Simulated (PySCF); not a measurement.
**One shape, several levels: C3H3N (Z-propargylimine)**

We compute a comparison of 6 runs (HF/STO-3G, B3LYP/def2-SVPD, CAM-B3LYP/def2-SVPD, PBE/def2-SVPD, SVWN5/def2-SVPD, CCSD(T)/def2-SVPD) of C3H3N (Z-propargylimine). 

The calculation is run with PySCF 2.14.0.

3 further runs of the same task are left out: 3 set aside as unsound or not needed.

### Step 1. The molecule

The species is C3H3N (7 atoms), meant as a singlet with charge 0. SMILES: `[H]/N=C\C#C`. Geometry: relaxed at GFN2-xTB.

Bond lengths: N2–C3 1.259 Å, C3–C4 1.422 Å, C4–C5 1.202 Å, H1–N2 1.020 Å, C3–H6 1.087 Å, C5–H7 1.050 Å. Angles: N2–C3–C4 126.8°, C3–C4–C5 175.8°, N2–C3–H6 117.4°, C4–C3–H6 115.8°, H1–N2–C3 115.0°, C4–C5–H7 178.0°.

### Step 2. The energy at HF/STO-3G (run 1)

run.py reads:

```python
from pyscf import gto

mol = gto.M(
    atom=[
    ('H', (0.044290, -1.954900, 0.282230)),
    ('N', (0.557780, -1.395890, 0.963270)),
    ('C', (0.516640, -0.152270, 0.769110)),
    ('C', (-0.160120, 0.524450, -0.282190)),
    ('C', (-0.749600, 1.017120, -1.206490)),
    ('H', (1.052150, 0.481380, 1.472140)),
    ('H', (-1.261140, 1.480120, -1.998070)),
],
    max_memory=1860,
    verbose=3,
    charge=0,
    basis='sto-3g',
)

mf = mol.RHF()
mf.conv_tol = 1e-10
mf.kernel()
if not mf.converged:
    mf = mf.newton().run(mf.mo_coeff, mf.mo_occ)

energy = mf.e_tot
print(f'total energy: {energy:.8f} hartree')
```

Started as:

```console
OMP_NUM_THREADS=1 python run.py
```

Log:

```text
converged SCF energy = -167.548329845838
total energy: -167.54832985 hartree
```

It took 0.81 s on 1 thread of Arm Neoverse V1, shared host; peak memory 0.12 GiB.

### Step 3. A single-point energy at B3LYP/def2-SVPD (run 2)

job.py reads:

```python
# Z-propargylimine
from pyscf import gto, dft

molecule = gto.M(
    atom='''
H      0.044290    -1.954900     0.282230
N      0.557780    -1.395890     0.963270
C      0.516640    -0.152270     0.769110
C     -0.160120     0.524450    -0.282190
C     -0.749600     1.017120    -1.206490
H      1.052150     0.481380     1.472140
H     -1.261140     1.480120    -1.998070
''',
    basis='def2-svpd',
    verbose=4,
    charge=0,
    max_memory=1860,
)

calc0 = dft.RKS(molecule, xc='b3lyp')
calc0.conv_tol = 1e-10
calc0.grids.level = 5
calc0.kernel()
if not calc0.converged:
    calc0 = calc0.newton().run(calc0.mo_coeff, calc0.mo_occ)

e_tot = calc0.e_tot
print('E = %.10f Eh' % e_tot)
```

Started as:

```console
OMP_NUM_THREADS=1 python job.py
```

Log:

```text
PySCF version 2.14.0

[... 77 lines left out ...]
converged SCF energy = -170.660303192344
E = -170.6603031923 Eh
```

Wall time 20 s (1 thread of Arm Neoverse V1, shared host); peak memory 0.53 GiB.

### Step 4. The energy at CAM-B3LYP/def2-SVPD (run 3)

calc.py reads:

```python
# Z-propargylimine
from pyscf import gto, dft

mol = gto.Mole()
mol.atom = '''
H      0.083696    -3.694226     0.533337
N      1.054051    -2.637850     1.820316
C      0.976308    -0.287749     1.453407
C     -0.302583     0.991067    -0.533262
C     -1.416539     1.922078    -2.279936
H      1.988275     0.909676     2.781941
H     -2.383209     2.797021    -3.775805
'''
mol.spin = 0
mol.max_memory = 1860
mol.charge = 0
mol.unit = 'bohr'
mol.basis = 'def2-svpd'
mol.verbose = 3
mol.build()

ks = dft.RKS(mol, xc='cam-b3lyp')
ks.grids.level = 5
ks.conv_tol = 1e-10
ks.kernel()
if not ks.converged:
    ks = ks.newton().run(ks.mo_coeff, ks.mo_occ)

e_final = ks.e_tot
print(f'total energy: {e_final:.8f} hartree')
```

Started as:

```console
OMP_NUM_THREADS=1 python calc.py
```

Log:

```text
converged SCF energy = -170.563048871976
total energy: -170.56304887 hartree
```

Run time: 30 s. Hardware: 1 thread of Arm Neoverse V1, shared host; peak memory 0.53 GiB.

Runs 4 to 5 aren't shown in full; the table further down has their settings and results.

### Step 5. A single-point energy at CCSD(T)/def2-SVPD (run 6)

calc.py reads:

```python
from pyscf import gto, cc

system = gto.Mole()
system.atom = '''
H        0.044290      -1.954900       0.282230
N        0.557780      -1.395890       0.963270
C        0.516640      -0.152270       0.769110
C       -0.160120       0.524450      -0.282190
C       -0.749600       1.017120      -1.206490
H        1.052150       0.481380       1.472140
H       -1.261140       1.480120      -1.998070
'''
system.max_memory = 1860
system.verbose = 4
system.charge = 0
system.spin = 0
system.basis = 'def2-svpd'
system.build()

calc0 = system.RHF()
calc0.conv_tol = 1e-10
calc0.kernel()
if not calc0.converged:
    calc0 = calc0.newton().run(calc0.mo_coeff, calc0.mo_occ)

mycc = cc.CCSD(calc0, frozen=4)
mycc.kernel()
e_t = mycc.ccsd_t()
e_final = mycc.e_tot + e_t
print(f'total energy: {e_final:.8f} hartree')
```

Started as:

```console
OMP_NUM_THREADS=1 python calc.py
```

Log:

```text
PySCF version 2.14.0

[... 67 lines left out ...]
converged SCF energy = -169.582785396509
[... 12 lines left out ...]
Init t2, MP2 energy = -170.146365511369  E_corr(MP2) -0.563580114860781
[... 12 lines left out ...]
CCSD converged
[... 2 lines left out ...]
total energy: -170.19697269 hartree
```

Wall time 55 s (1 thread of Arm Neoverse V1, shared host); peak memory 0.74 GiB.

### Step 6. Overview of the runs

```tsv
run	level	integration grid	frozen core orbitals	energy (Eh)	dipole moment (D) of the reference	HOMO energy (eV)	LUMO energy (eV)	wall time
1	HF/STO-3G	–	–	-167.548330	1.89	-8.86	6.37	0.81 s
2	B3LYP/def2-SVPD	5	–	-170.660303	2.20	-7.76	-1.83	20 s
3	CAM-B3LYP/def2-SVPD	5	–	-170.563049	2.23	-9.49	-0.45	30 s
4	PBE/def2-SVPD	5	–	-170.442674	2.14	-6.43	-2.60	19 s
5	SVWN5/def2-SVPD	5	–	-169.137938	2.20	-6.51	-2.85	13 s
6	CCSD(T)/def2-SVPD	–	4	-170.196973	2.33	-10.81	2.30	55 s
```

### Step 7. Results

```
                                          quantity          value
                               run 6: total energy  -170.19697 Eh
       run 6: dipole moment (Hartree–Fock density)         2.33 D
        run 6: HOMO energy (Hartree–Fock orbitals)      -10.81 eV
        run 6: LUMO energy (Hartree–Fock orbitals)        2.30 eV
      run 6: HOMO–LUMO gap (Hartree–Fock orbitals)       13.11 eV
run 6: correlation energy (4 core orbitals frozen)     -614.2 mEh
                             run 6: (T) correction     -26.68 mEh
                              run 6: T1 diagnostic          0.013
```

Over runs 1, 2, 3, 4, 5 the dipole moment (its size) runs from 1.89 D (HF/STO-3G) to 2.23 D (CAM-B3LYP/def2-SVPD). The two ends differ in method and basis. Over runs 1, 2, 3, 4, 5 the HOMO–LUMO gap runs from 3.66 eV (SVWN5/def2-SVPD) to 15.23 eV (HF/STO-3G). Totals of different functionals can't be ranked against each other. In run 1 the basis is minimal, so the values are rough. All runs together took 2.3 min, the longest 55 s.
